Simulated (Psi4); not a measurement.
# C2HN (SMILES C#C[N]): U-revPBE/def2-TZVPP

What is the energy change on altering one bond length of C2HN at U-revPBE/def2-TZVPP? 

The results are computed with Psi4 1.11.

## Step 1: Starting point

C2HN has 4 atoms, charge 0, and is taken as a triplet. SMILES: `C#C[N]`. The shape is that of a GFN2-xTB optimisation.

Bond lengths: C1–C2 1.271 Å, C2–N3 1.198 Å, C1–H4 1.050 Å. Angles: C1–C2–N3 179.4°, C2–C1–H4 178.8°.

## Step 2: A single-point energy at U-revPBE/def2-TZVPP

input.json reads:

```json
{
  "schema_name": "qcschema_input",
  "schema_version": 1,
  "molecule": {
    "schema_name": "qcschema_molecule",
    "schema_version": 2,
    "symbols": ["C", "C", "N", "H"],
    "geometry": [-0.74731109, 0.89882933, -0.49936013, 0.67285588, -0.79298577, 0.44569191, 2.02777062, -2.3811683, 1.32175004, -1.95331541, 2.27532474, -1.26810072],
    "molecular_charge": 0,
    "molecular_multiplicity": 3,
    "fix_symmetry": "c1",
    "fix_com": true,
    "fix_orientation": true
  },
  "driver": "energy",
  "model": {
    "method": "revpbe",
    "basis": "def2-TZVPP"
  },
  "keywords": {
    "reference": "uks",
    "puream": true,
    "e_convergence": 1e-09,
    "d_convergence": 1e-08,
    "scf_type": "pk",
    "dft_radial_points": 99,
    "dft_spherical_points": 590,
    "maxiter": 200
  }
}
```

On the command line:

```sh
$ psi4 --qcschema input.json -n 1 --memory 1600MB
```

stdout:

```text
Psi4 1.11 release

   => Loading Basis Set <=

    Name: DEF2-TZVPP
    Role: ORBITAL
    Keyword: BASIS

         ---------------------------------------------------------
                                   SCF
                              UKS Reference
                        1 Threads,   1525 MiB Core
         ---------------------------------------------------------

  ==> Geometry <==

    Molecular point group: c1
    Full point group: C1

    Geometry (in Bohr), charge = 0, multiplicity = 3:

       Center              X                  Y                   Z               Mass
    ------------   -----------------  -----------------  -----------------  -----------------
         C           -0.747311090000     0.898829330000    -0.499360130000    12.000000000000
         C            0.672855880000    -0.792985770000     0.445691910000    12.000000000000
         N            2.027770620000    -2.381168300000     1.321750040000    14.003074004430
         H           -1.953315410000     2.275324740000    -1.268100720000     1.007825032230

  Running in c1 symmetry.

  Rotational constants: A =  21107.74910  B =      0.29100  C =      0.29100 [cm^-1]
  Rotational constants: A = 632794398.46924  B =   8723.97863  C =   8723.88018 [MHz]
  Nuclear repulsion =   47.978613949756038

  Charge       = 0
  Multiplicity = 3
  Electrons    = 20
  Nalpha       = 11
  Nbeta        = 9

  ==> Algorithm <==

  SCF Algorithm Type is PK.
  DIIS enabled.
  MOM disabled.
  Fractional occupation disabled.
  Guess Type is SAD.
  Energy threshold   = 1.00e-09
  Density threshold  = 1.00e-08
  Integral threshold = 1.00e-12

  ==> Primary Basis <==

  Basis Set: DEF2-TZVPP
    Blend: DEF2-TZVPP
    Number of shells: 39
    Number of basis functions: 107
    Number of Cartesian functions: 123
    Spherical Harmonics?: true
    Max angular momentum: 3

  ==> DFT Potential <==

   => LibXC <=

    Version 7.1.2

[... 87 lines left out ...]
                        Total Energy        Delta E     RMS |[F,P]|
[... 2 lines left out ...]
   @UKS iter   1:  -131.23303005421712   -3.60565e-01   5.90478e-03 ADIIS/DIIS
[... 1 line left out ...]
   @UKS iter   3:  -131.32989053490738   -2.24600e-01   4.13015e-03 ADIIS/DIIS
[... 1 line left out ...]
   @UKS iter   5:  -131.43920934790231   -6.00744e-03   6.22599e-04 ADIIS/DIIS
[... 1 line left out ...]
   @UKS iter   7:  -131.44131331802461   -4.86249e-05   2.50520e-05 DIIS
[... 1 line left out ...]
   @UKS iter   9:  -131.44132072805712   -2.17493e-07   9.42146e-07 DIIS
[... 1 line left out ...]
   @UKS iter  11:  -131.44132073378853   -4.98716e-10   1.28577e-07 DIIS
[... 1 line left out ...]
   @UKS iter  13:  -131.44132073390858   -9.94760e-12   5.98350e-09 DIIS
[... 9 lines left out ...]
   @Spin Contamination Metric:   3.128072159E-02
[... 1 line left out ...]
   @S^2 Observed:                2.031280722E+00
[... 1 line left out ...]
   @S   Observed:                1.000000000E+00
[... 19 lines left out ...]
    Beta Occupied:

       1A    -14.018715     2A     -9.956929     3A     -9.953259
       4A     -0.833073     5A     -0.678785     6A     -0.512535
       7A     -0.340499     8A     -0.340494     9A     -0.328299

    Beta Virtual:

      10A     -0.164488    11A     -0.164476    12A      0.034384
      13A      0.055755    14A      0.056017    15A      0.063299
      16A      0.154533    17A      0.194982    18A      0.194999
[... 29 lines of this table left out ...]
     106A     23.314506   107A     31.761105

    Final Occupation by Irrep:
              A
    DOCC [     9 ]
    SOCC [     2 ]
    NA   [    11 ]
    NB   [     9 ]

  @UKS Final Energy:  -131.44132073390858

   => Energetics <=

    Nuclear Repulsion Energy =             47.9786139497560384
    One-Electron Energy =                -271.2104231965180929
    Two-Electron Energy =                 109.7989125515098436
    DFT Exchange-Correlation Energy =     -18.0084240386563792
    Empirical Dispersion Energy =           0.0000000000000000
    VV10 Nonlocal Energy =                  0.0000000000000000
    Total Energy =                       -131.4413207339085830

  UHF NO Occupations:
  HONO-2 :    9  A 1.9935128
  HONO-1 :   10  A 1.0000000
  HONO-0 :   11  A 1.0000000
  LUNO+0 :   12  A 0.0064872
  LUNO+1 :   13  A 0.0064846
  LUNO+2 :   14  A 0.0019500
  LUNO+3 :   15  A 0.0004244

Computation Completed

Properties will be evaluated at   0.000000,   0.000000,   0.000000 [a0]

Properties computed using the SCF density matrix

 Multipole Moments:

 ------------------------------------------------------------------------------------
     Multipole            Electronic (a.u.)      Nuclear  (a.u.)        Total (a.u.)
 ------------------------------------------------------------------------------------

 L = 1.  Multiply by 2.5417464519 to convert [e a0] to [Debye]
 Dipole X            :        -12.5389332           11.7943477           -0.7445855
 Dipole Y            :         14.6244314          -13.7577920            0.8666394
 Dipole Z            :         -8.1431258            7.6621402           -0.4809855
 Magnitude           :                                                    1.2396848

 ------------------------------------------------------------------------------------

	total time  =         13 seconds =       0.22 minutes

    Psi4 run time: 0:00:12.97
```

The result, in JSON:

```text
{
 "driver": "energy",
 "model": {
  "method": "revpbe",
  "basis": "def2-TZVPP"
 },
 "success": true,
 "return_result": -131.44132073390858,
 "properties": {
  "calcinfo_nbasis": 107,
  "calcinfo_nmo": 107,
  "calcinfo_nalpha": 11,
  "calcinfo_nbeta": 9,
  "calcinfo_natom": 4,
  "nuclear_repulsion_energy": 47.97861394975604,
  "return_energy": -131.44132073390858,
  "scf_one_electron_energy": -271.2104231965181,
  "scf_two_electron_energy": 109.79891255150984,
  "scf_xc_energy": -18.00842403865638,
  "scf_dipole_moment": [-0.7445855462050304, 0.8666393713411775, -0.4809855148148081],
  "scf_total_energy": -131.44132073390858,
  "scf_iterations": 13
 }
}
```

Wall time 14 s (1 thread of Intel Xeon 6975P-C (Granite Rapids), shared host); peak memory 0.59 GiB.

## Step 3: The distorted shape, same level

run.py reads:

```python
import psi4

psi4.set_memory('1600 MB')
psi4.set_num_threads(1)
psi4.core.set_output_file('psi4.out', False)

geom = psi4.geometry("""
0 3
C     -0.969063     1.147997    -0.635129
C     -0.217543     0.252727    -0.135029
N      1.073050    -1.260060     0.699440
H     -1.607253     1.876407    -1.041929
symmetry c1
no_reorient
no_com
""")

psi4.set_options({
    'basis': 'def2-TZVPP',
    'reference': 'uks',
    'puream': True,
    'e_convergence': 1e-09,
    'd_convergence': 1e-08,
    'scf_type': 'pk',
    'dft_radial_points': 99,
    'dft_spherical_points': 590,
    'maxiter': 200,
})

E, wfn = psi4.energy('revpbe', return_wfn=True)
psi4.oeprop(wfn, 'WIBERG_LOWDIN_INDICES', 'DIPOLE', 'MULLIKEN_CHARGES')
print('E =', round(E, 9))
for k, v in sorted(psi4.core.scalar_variables().items()):
    print(f'{k:45s} {v:18.10f}')
```

On the command line:

```sh
$ python run.py
```

psi4.out:

```text
=> Loading Basis Set <=

    Name: DEF2-TZVPP
    Role: ORBITAL
    Keyword: BASIS

         ---------------------------------------------------------
                                   SCF
                              UKS Reference
                        1 Threads,   1525 MiB Core
         ---------------------------------------------------------

  ==> Geometry <==

    Molecular point group: c1
    Full point group: C1

    Geometry (in Angstrom), charge = 0, multiplicity = 3:

       Center              X                  Y                   Z               Mass
    ------------   -----------------  -----------------  -----------------  -----------------
         C           -0.969063000000     1.147997000000    -0.635129000000    12.000000000000
         C           -0.217543000000     0.252727000000    -0.135029000000    12.000000000000
         N            1.073050000000    -1.260060000000     0.699440000000    14.003074004430
         H           -1.607253000000     1.876407000000    -1.041929000000     1.007825032230

  Running in c1 symmetry.

  Rotational constants: A =  20289.47753  B =      0.19618  C =      0.19618 [cm^-1]
  Rotational constants: A = 608263234.17144  B =   5881.24680  C =   5881.22120 [MHz]
  Nuclear repulsion =   36.991631056683111

  Charge       = 0
  Multiplicity = 3
  Electrons    = 20
  Nalpha       = 11
  Nbeta        = 9

  ==> Algorithm <==

  SCF Algorithm Type is PK.
  DIIS enabled.
  MOM disabled.
  Fractional occupation disabled.
  Guess Type is SAD.
  Energy threshold   = 1.00e-09
  Density threshold  = 1.00e-08
  Integral threshold = 1.00e-12

  ==> Primary Basis <==

  Basis Set: DEF2-TZVPP
    Blend: DEF2-TZVPP
    Number of shells: 39
    Number of basis functions: 107
    Number of Cartesian functions: 123
    Spherical Harmonics?: true
    Max angular momentum: 3

  ==> DFT Potential <==

   => LibXC <=

    Version 7.1.2

   => Composite Functional: REVPBE <=

[... 37 lines left out ...]
    Weights Tolerance      =       1.00E-15
[... 50 lines left out ...]
   @UKS iter   1:  -130.81878898152172   -5.16034e-01   7.75397e-03 ADIIS/DIIS
[... 2 lines left out ...]
   @UKS iter   4:  -131.25134647968477   -1.15890e-01   1.14114e-03 ADIIS/DIIS
[... 2 lines left out ...]
   @UKS iter   7:  -131.25972128047124   -2.46496e-03   1.29189e-04 ADIIS/DIIS
[... 2 lines left out ...]
   @UKS iter  10:  -131.26016869717569   -3.02699e-05   2.07004e-05 DIIS
[... 2 lines left out ...]
   @UKS iter  13:  -131.26017281566672   -6.97306e-08   3.41364e-07 DIIS
[... 2 lines left out ...]
   @UKS iter  16:  -131.26017281849070   -3.14913e-11   9.55846e-09 DIIS
[... 10 lines left out ...]
   @S^2 Expected:                2.000000000E+00
[... 2 lines left out ...]
   @S   Observed:                1.000000000E+00
[... 44 lines left out ...]
    Nuclear Repulsion Energy =             36.9916310566831115
[... 2 lines left out ...]
    DFT Exchange-Correlation Energy =     -17.7140175881332134
[... 2 lines left out ...]
    Total Energy =                       -131.2601728184907017
[... 25 lines left out ...]
 Dipole Z            :          1.3782473           -1.4490363           -0.0707890
[... 15 lines left out ...]
 L = 1.  Multiply by 2.5417464519 to convert [e a0] to [Debye]
 Dipole X            :          2.1871467           -2.2970358           -0.1098892
 Dipole Y            :         -2.6361928            2.7596256            0.1234328
 Dipole Z            :          1.3782473           -1.4490363           -0.0707890
 Magnitude           :                                                    0.1797842

 ------------------------------------------------------------------------------------
  Mulliken Charges: (a.u.)
   Center  Symbol    Alpha    Beta     Spin     Total
       1     C     3.15279  2.97102  0.18177 -0.12380
       2     C     2.86251  3.26266 -0.40015 -0.12517
       3     N     4.58167  2.34828  2.23339  0.07005
       4     H     0.40303  0.41804 -0.01501  0.17893

   Total alpha = 11.00000, Total beta =  9.00000, Total charge = -0.00000

  Wiberg Bond Indices using Orthogonal Lowdin Orbitals:

  Total Bond Index:
  Irrep: 1 Size: 4 x 4

                 1                   2                   3                   4

    1     0.00000000000000     3.03326979747851     0.16702589361975     1.04046430266423
    2     3.03326979747851     0.00000000000000     1.06843208579613     0.21669720201541
    3     0.16702589361975     1.06843208579613     0.00000000000000     0.01618459847892
    4     1.04046430266423     0.21669720201541     0.01618459847892     0.00000000000000

  Alpha Contribution:
  Irrep: 1 Size: 4 x 4

                 1                   2                   3                   4

    1     0.00000000000000     1.51594847574002     0.06101946984846     0.52712835669693
    2     1.51594847574002     0.00000000000000     0.53494267652879     0.11187183677695
    3     0.06101946984846     0.53494267652879     0.00000000000000     0.00751009338171
    4     0.52712835669693     0.11187183677695     0.00751009338171     0.00000000000000

  Beta Contribution:
  Irrep: 1 Size: 4 x 4

                 1                   2                   3                   4

    1     0.00000000000000     1.51732132173849     0.10600642377128     0.51333594596729
    2     1.51732132173849     0.00000000000000     0.53348940926734     0.10482536523846
    3     0.10600642377128     0.53348940926734     0.00000000000000     0.00867450509721
    4     0.51333594596729     0.10482536523846     0.00867450509721     0.00000000000000

  Atomic Valences:

 #  #
 Irrep: 1
      1:    4.240759993762488
      2:    4.318399085290051
      3:    1.251642577894791
      4:    1.273346103158559
```

On the terminal:

```text
E = -131.260172818
CURRENT ENERGY                                   -131.2601728185
CURRENT REFERENCE ENERGY                         -131.2601728185
DD SOLVATION ENERGY                                 0.0000000000
DFT FUNCTIONAL TOTAL ENERGY                      -131.2601728185
DFT TOTAL ENERGY                                 -131.2601728185
DFT VV10 ENERGY                                     0.0000000000
DFT XC ENERGY                                     -17.7140175881
GRID ELECTRONS ALPHA                               10.9999999743
GRID ELECTRONS BETA                                 8.9999999991
GRID ELECTRONS TOTAL                               19.9999999734
NUCLEAR REPULSION ENERGY                           36.9916310567
ONE-ELECTRON ENERGY                              -249.4565624493
PCM POLARIZATION ENERGY                             0.0000000000
PE ENERGY                                           0.0000000000
SCF ITERATION ENERGY                             -131.2601728185
SCF ITERATIONS                                     16.0000000000
SCF TOTAL ENERGY                                 -131.2601728185
TWO-ELECTRON ENERGY                                98.9187761623
XC GRID RADIAL POINTS                              99.0000000000
XC GRID SPHERICAL POINTS                          590.0000000000
XC GRID TOTAL POINTS                           224745.0000000000
```

It took 16 s on 1 thread of Intel Xeon 6975P-C (Granite Rapids), shared host; peak memory 0.6 GiB.

## Step 4: Results

At U-revPBE/def2-TZVPP:

| quantity | value |
| --- | --- |
| first shape: total energy | -131.44132 Eh |
| first shape: dipole moment | 3.15 D |
| first shape: HOMO energy (highest over α and β) | -6.55 eV |
| first shape: LUMO energy (lowest over α and β) | -4.48 eV |
| first shape: ⟨S²⟩ | 2.031 |
| distorted shape: total energy | -131.26017 Eh |
| distorted shape: dipole moment | 0.46 D |
| distorted shape: HOMO energy (highest over α and β) | -7.05 eV |
| distorted shape: LUMO energy (lowest over α and β) | -5.14 eV |
| distorted shape: ⟨S²⟩ | 2.096 |
| energy change with the C2–N3 bond stretched from 1.198 to 2.157 Å | 4.929 eV |

In words: With the C2–N3 bond stretched from 1.198 to 2.157 Å the energy rises by 4.93 eV (476 kJ/mol). The first shape isn't relaxed at this level, so the change isn't measured from a minimum. Mulliken charges (distorted shape) run from -0.13 on C2 to +0.18 on H4; they depend strongly on the basis.
